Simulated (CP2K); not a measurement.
**BH2O (SMILES [BH]O) at PM6**

Aim: the vertical doublet–quartet gap of BH2O at PM6, from 2 runs. 

Program for the calculation: CP2K 2026.2.

5 further runs of the same task are left out: 1 that didn't finish, 4 set aside as unsound or not needed.

## Step 1: Starting point

The species is BH2O (4 atoms), meant as a doublet with charge 0. SMILES: `[BH]O`. The shape is that of a PBE0-D4/def2-TZVP optimisation.

Bond lengths: B1–O2 1.333 Å, B1–H3 1.201 Å, O2–H4 0.961 Å. Angles: B1–O2–H4 114.6°, O2–B1–H3 121.0°.

## Step 2: The energy at PM6

run.inp reads:

```
&GLOBAL
 PROJECT_NAME run
 RUN_TYPE ENERGY
 PRINT_LEVEL MEDIUM
&END GLOBAL

&FORCE_EVAL
 METHOD QS
 &DFT
  MULTIPLICITY 2
  UKS T
  &QS
   METHOD PM6
   EPS_DEFAULT 1.0E-10
   &SE
    &COULOMB
     CUTOFF [angstrom] 50
     RC_RANGE [angstrom] 0
    &END COULOMB
    &EXCHANGE
     CUTOFF [angstrom] 50
     RC_RANGE [angstrom] 0
    &END EXCHANGE
   &END SE
  &END QS
  &POISSON
   PERIODIC NONE
   POISSON_SOLVER ANALYTIC
  &END POISSON
  &SCF
   SCF_GUESS ATOMIC
   EPS_SCF 1.0E-06
   MAX_SCF 100
   ADDED_MOS 4
   &DIAGONALIZATION
    ALGORITHM STANDARD
   &END DIAGONALIZATION
   &MIXING
    METHOD DIRECT_P_MIXING
    ALPHA 0.4
   &END MIXING
  &END SCF
  &PRINT
   &MOMENTS
    PERIODIC F
    REFERENCE COM
    MAX_MOMENT 1
   &END MOMENTS
   &MO ON
    ENERGIES T
    OCCUPATION_NUMBERS T
    NDIGITS 6
    &EACH
     QS_SCF 0
    &END EACH
    ADD_LAST NUMERIC
   &END MO
   &HIRSHFELD OFF
   &END HIRSHFELD
  &END PRINT
 &END DFT
 &SUBSYS
  &CELL
   ABC 14.1 13.9 13
   PERIODIC NONE
  &END CELL
  &COORD
   B     -0.006100    -0.485500     0.388300
   O      0.119700     0.544500    -0.448600
   H     -1.064200    -1.032400     0.540300
   H      1.006100     0.913200    -0.500300
  &END COORD
  &TOPOLOGY
   &CENTER_COORDINATES
   &END CENTER_COORDINATES
  &END TOPOLOGY
 &END SUBSYS
&END FORCE_EVAL
```

Run with:

```console
$ OMP_NUM_THREADS=1 cp2k.psmp -i run.inp > run.out 2>&1
```

What it wrote:

```text
CP2K| version string:                                       CP2K version 2026.2
[...]
 GLOBAL| Method name                                                        CP2K
[...]
 GLOBAL| Run type                                                         ENERGY
[...]
                             - Atoms:                                          4
[...]
                             - Spherical basis functions:                     10
[...]
 Number of electrons:                                                          6
[...]
     1 P_Mix/Diag. 0.40E+00    0.0     0.54381251       -11.2167131884 -1.12E+01
[...]
    18 DIIS/Diag.  0.44E-06    0.0     0.00000031       -13.7164117133 -3.02E-12
  *** SCF run converged in    18 steps ***
  Core-core repulsion energy [eV]:                            286.42048206737888
  Core Hamiltonian energy [eV]:                              -615.24282852144063
  Two-electron integral energy [eV]:                          -88.84039562237901
  Electronic energy [eV]:                                    -659.66302633263012
  Total energy [eV]:                                         -373.24254426525130
  Atomic reference energy [eV]:                               372.14376171896765
  Heat of formation [kcal/mol]:                               -25.33852947299628
[...]
 SE_DIPOLE| Moment [Debye]         -1.08351861      -0.56117439       0.15705051
 SE_DIPOLE| Derivative [a.u.]       0.00000000       0.00000000       0.00000000
 ENERGY| Total FORCE_EVAL ( QS ) energy [hartree]            -13.716411713302939
[...]
```

Wall time 0.3 s (1 thread of Arm Neoverse V1, shared host).

## Step 3: The quartet

mol.inp reads:

```
&GLOBAL
 PROJECT mol
 RUN_TYPE ENERGY
 PRINT_LEVEL MEDIUM
&END

&FORCE_EVAL
 METHOD QUICKSTEP
 &DFT
  CHARGE 0
  MULTIPLICITY 4
  UKS T
  ! Quickstep
  &QS
   METHOD PM6
   EPS_DEFAULT 1.0E-10
   &SE
    &COULOMB
     CUTOFF [angstrom] 50
     RC_RANGE [angstrom] 0
    &END
    &EXCHANGE
     CUTOFF [angstrom] 50
     RC_RANGE [angstrom] 0
    &END
   &END
  &END
  &POISSON
   PERIODIC NONE
   POISSON_SOLVER ANALYTIC
  &END
  ! self-consistent field
  &SCF
   SCF_GUESS ATOMIC
   EPS_SCF 1.0E-06
   MAX_SCF 100
   ADDED_MOS 4
   &DIAGONALIZATION
    ALGORITHM STANDARD
   &END
   &MIXING
    METHOD DIRECT_P_MIXING
    ALPHA 0.4
   &END
  &END
  &PRINT
   &MOMENTS
    PERIODIC F
    REFERENCE COM
    MAX_MOMENT 1
   &END
   &MO ON
    ENERGIES T
    OCCUPATION_NUMBERS T
    NDIGITS 6
    &EACH
     QS_SCF 0
    &END
    ADD_LAST NUMERIC
   &END
   &HIRSHFELD OFF
   &END
  &END
 &END
 &SUBSYS
  ! vacuum box
  &CELL
   ABC [angstrom] 14.1 13.9 13
   PERIODIC NONE
  &END
  &COORD
   B     -0.006100    -0.485500     0.388300
   O      0.119700     0.544500    -0.448600
   H     -1.064200    -1.032400     0.540300
   H      1.006100     0.913200    -0.500300
  &END
  &TOPOLOGY
   &CENTER_COORDINATES
   &END
  &END
 &END
&END
```

Run with:

```console
$ OMP_NUM_THREADS=1 cp2k.psmp -i mol.inp -o mol.out
```

What it wrote:

```text
CP2K| version string:                                       CP2K version 2026.2
[...]
 GLOBAL| Method name                                                        CP2K
[...]
 GLOBAL| Run type                                                         ENERGY
[...]
 *** WARNING in qs_environment.F:2210 :: More added MOs requested than     ***
 *** available. The full set of unoccupied MOs will be used. Use           ***
 *** 'ADDED_MOS -1' to always use all available MOs and to get rid of this ***
[...]
                             - Atoms:                                          4
[...]
                             - Spherical basis functions:                     10
[...]
 Number of electrons:                                                          7
[...]
     1 P_Mix/Diag. 0.40E+00    0.0     0.54381251       -11.2167131884 -1.12E+01
[...]
    18 DIIS/Diag.  0.33E-06    0.0     0.00000040       -13.4779716080 -4.16E-12
  *** SCF run converged in    18 steps ***
  Core-core repulsion energy [eV]:                            286.42048206737888
  Core Hamiltonian energy [eV]:                              -611.87758079975379
  Two-electron integral energy [eV]:                          -82.59432060119460
  Electronic energy [eV]:                                    -653.17474110035107
  Total energy [eV]:                                         -366.75425903297219
  Atomic reference energy [eV]:                               372.14376171896765
  Heat of formation [kcal/mol]:                               124.28489432761594
[...]
 SE_DIPOLE| Moment [Debye]          0.65930423       0.61419871      -0.32629277
 SE_DIPOLE| Derivative [a.u.]       0.00000000       0.00000000       0.00000000
 ENERGY| Total FORCE_EVAL ( QS ) energy [hartree]            -13.477971607996945
[...]
```

It took 0.3 s on 1 thread of Arm Neoverse V1, shared host.

## Step 4: Results

Level: PM6.

| quantity | value |
| --- | --- |
| doublet: total energy | -13.71641 Eh |
| doublet: dipole moment | 1.23 D |
| doublet: HOMO energy (highest over α and β) | -7.90 eV |
| doublet: LUMO energy (lowest over α and β) | 0.22 eV |
| doublet: heat of formation | -25.3 kcal/mol |
| quartet: total energy | -13.47797 Eh |
| quartet: dipole moment | 0.96 D |
| quartet: HOMO energy (highest over α and β) | -6.20 eV |
| quartet: LUMO energy (lowest over α and β) | -5.51 eV |
| quartet: heat of formation | 124.3 kcal/mol |
| vertical energy of the quartet above the doublet | 6.488 eV |

**Reading.** At this shape the quartet lies 6.49 eV (626 kJ/mol) above the doublet.
